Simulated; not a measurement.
Input file:

```yaml
crystal:
  periodic: [false, false, false]
  atoms:
    - { symbol: B, position_ang: [-0.026955, 0.0, -0.097949] }
    - { symbol: F, position_ang: [-0.059385, 0.0, 1.225642] }
    - { symbol: H, position_ang: [1.020728, 0.0, -0.68221] }
    - { symbol: Cl, position_ang: [-1.545842, 0.0, -0.966177] }
    - { symbol: H, position_ang: [0.031153, 0.0, 3.355694] }
magnetization:
  spin_polarized: true
  initial_magnetization: 1
basis:
  gaussian: { orbitals: cc-pVDZ }
hamiltonian:
  xc: pbe0
  dispersion: d4
relax:
  f_tol: 0.03
  max_steps: 50
```

Command:

```bash
$ dft run input.yaml --threads 1 --pin off --max-ram 2048MiB --backend cpu --events-out ev --progress --plain --runs-dir out
```

Hardware: 1 thread of AMD EPYC 7R43 64-Core Processor (Zen 3), with other jobs on the host.

Q: Roughly how long does this run take, and how much memory?

A: 18 s, with a peak of 0.15 GiB, for 7 ionic steps.
